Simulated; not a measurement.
# C2H6S2 (1,2-ethanedithiol): CCSD(T)/cc-pVDZ

Aim: the vertical singlet–triplet gap of C2H6S2 (1,2-ethanedithiol) at CCSD(T)/cc-pVDZ, from 2 runs. 

The calculation is run with an electronic-structure code.

50 further runs of the same task are left out: 50 set aside as unsound or not needed. Runs told in other sessions of the task aren't counted.

## Step 1: The molecule

C2H6S2 has 10 atoms, charge 0, and is taken as a singlet. SMILES: `SCCS`. The shape is that of a PBE0-D4/def2-TZVP optimisation. This is a higher conformer, about 10 kJ/mol above the lowest found by a separate search.

Bond lengths: S1–C2 1.819 Å, C2–C3 1.514 Å, C3–S4 1.810 Å, S1–H5 1.342 Å, C2–H6 1.092 Å, C2–H7 1.093 Å, C3–H8 1.092 Å, C3–H9 1.092 Å, S4–H10 1.343 Å. Some angles: S1–C2–C3 110.7°, C2–C3–S4 114.4°, S1–C2–H6 108.8°, S1–C2–H7 109.6°, C3–C2–H6 109.2°, C3–C2–H7 110.3°, C2–S1–H5 95.6°, C2–C3–H8 110.2°, C2–C3–H9 110.1°, S4–C3–H8 104.5°.

## Step 2: The energy at CCSD(T)/cc-pVDZ

Input file input.yaml:

```yaml
crystal:
  periodic: [false, false, false]
  atoms:
    - symbol: S
      position_ang: [-1.358380, 0.439560, -1.287320]
    - symbol: C
      position_ang: [-0.269010, 0.629000, 0.156960]
    - symbol: C
      position_ang: [0.304070, -0.708350, 0.574850]
    - symbol: S
      position_ang: [1.193920, -1.583080, -0.735920]
    - symbol: H
      position_ang: [-2.158550, 1.474230, -0.985360]
    - symbol: H
      position_ang: [-0.849690, 1.044060, 0.983190]
    - symbol: H
      position_ang: [0.536230, 1.328480, -0.079790]
    - symbol: H
      position_ang: [-0.500020, -1.390110, 0.860310]
    - symbol: H
      position_ang: [0.958460, -0.582070, 1.440130]
    - symbol: H
      position_ang: [2.142980, -0.651680, -0.927040]
basis:
  gaussian:
    orbitals: cc-pVDZ
correlation:
  method: ccsd_t
  frozen_orbitals: {C: 1, H: 0, S: 5}
accuracy: high
scf:
  omitted_lower_state_checks: [cluster_reference, increment]
```

On the command line:

```bash
dft run input.yaml --threads 1 --pin off --max-ram 3480MiB --events-out events.jsonl --progress --plain --runs-dir runs
```

Standard output, cut to the lines that bear on the results:

```text
Warning: RAYON_NUM_THREADS=1 ignored (pool sized by the plan → 1); use --threads N
Functional definition: HF
  name "HF"
[...]
2294 factors; integrals over basis functions are off by at most 4.0e-9 eV
[...]
mean field -23790.60135334 eV, -874.2884738863 hartree, gradient 3.3e-8 eV, S^2 0.000000; 0 other end points of the search recorded, 0 dependent functions left out
12 core orbitals not correlated: weight in the atoms' cores, before any rotation towards them, 1.000 or more for the frozen orbitals, at most 0.000 for the correlated occupied ones
reference -23790.60135334 eV, -874.2884738863 hartree; 13, 13 occupied and 69, 69 virtual orbitals, 2294 factors
second order -15.22314090 eV of doubles, -0.00000000 eV of singles
cycle   1  -16.26658348 eV  change    -1.0e0 eV  update   8.4e-2
[...]
cycle  20  -16.77888513 eV  change   2.8e-10 eV  update   2.1e-9
perturbative correction -0.49933279 eV, -0.0183501414 hartree
Total energy: -23807.87957125 eV, -874.9234366830 hartree
Checks for a lower state left out: cluster_reference, increment
```

Wall time 27 s (1 thread of Arm Neoverse V1, shared host); peak memory 0.6 GiB.

## Step 3: The triplet at the same level

Input file job.yaml:

```yaml
crystal:
  periodic: [false, false, false]
  atoms:
    - symbol: S
      position_ang: [-1.358380, 0.439560, -1.287320]
    - symbol: C
      position_ang: [-0.269010, 0.629000, 0.156960]
    - symbol: C
      position_ang: [0.304070, -0.708350, 0.574850]
    - symbol: S
      position_ang: [1.193920, -1.583080, -0.735920]
    - symbol: H
      position_ang: [-2.158550, 1.474230, -0.985360]
    - symbol: H
      position_ang: [-0.849690, 1.044060, 0.983190]
    - symbol: H
      position_ang: [0.536230, 1.328480, -0.079790]
    - symbol: H
      position_ang: [-0.500020, -1.390110, 0.860310]
    - symbol: H
      position_ang: [0.958460, -0.582070, 1.440130]
    - symbol: H
      position_ang: [2.142980, -0.651680, -0.927040]
basis:
  gaussian: {orbitals: cc-pVDZ}
magnetization: {spin_polarized: true, initial_magnetization: 2}
correlation: {method: ccsd_t, frozen_orbitals: {C: 1, H: 0, S: 5}}
accuracy: high
scf: {omitted_lower_state_checks: [cluster_reference, increment]}
```

On the command line:

```bash
dft run job.yaml --threads 1 --pin off --max-ram 3480MiB --events-out events.jsonl --progress --plain --runs-dir runs
```

Standard output, cut to the lines that bear on the results:

```text
Warning: RAYON_NUM_THREADS=1 ignored (pool sized by the plan → 1); use --threads N
[... 2 set-up lines as earlier in the session ...]
[...]
2294 factors; integrals over basis functions are off by at most 4.0e-9 eV
[...]
mean field -23785.28721366 eV, -874.0931828553 hartree, gradient 2.7e-8 eV, S^2 2.021804; 8 other end points of the search recorded, 0 dependent functions left out
12 core orbitals not correlated: weight in the atoms' cores, before any rotation towards them, 1.000 or more for the frozen orbitals, at most 0.000 for the correlated occupied ones
reference -23785.28721366 eV, -874.0931828553 hartree; 14, 12 occupied and 68, 70 virtual orbitals, 2294 factors
second order -14.84149483 eV of doubles, -0.00000000 eV of singles
cycle   1  -15.91686382 eV  change    -1.1e0 eV  update   9.4e-2
[...]
cycle  34  -16.49744060 eV  change   -1.1e-9 eV  update   2.6e-9
perturbative correction -0.51307176 eV, -0.0188550392 hartree
Total energy: -23802.29772601 eV, -874.7183076542 hartree
Checks for a lower state left out: cluster_reference, increment
```

Wall time 2.2 min (1 thread of Arm Neoverse V1, shared host); peak memory 1.2 GiB.

## Step 4: Summary of results

Level: CCSD(T)/cc-pVDZ, 12 core orbitals frozen.

| quantity | value |
| --- | --- |
| singlet: total energy | -874.92344 Eh |
| singlet: correlation energy (12 core orbitals frozen) | -635.0 mEh |
| singlet: (T) correction | -18.35 mEh |
| singlet: T1 diagnostic | 0.009 |
| triplet: total energy | -874.71831 Eh |
| triplet: correlation energy (12 core orbitals frozen) | -625.1 mEh |
| triplet: (T) correction | -18.86 mEh |
| triplet: ⟨S²⟩ of the reference determinant | 2.022 |
| triplet: T1 diagnostic | 0.028 |
| vertical energy of the triplet above the singlet | 5.582 eV |

At this shape the triplet lies 5.58 eV (539 kJ/mol) above the singlet. The triples (singlet) make up 2.9 % of the correlation energy. The triples (triplet) make up 3.0 % of the correlation energy.
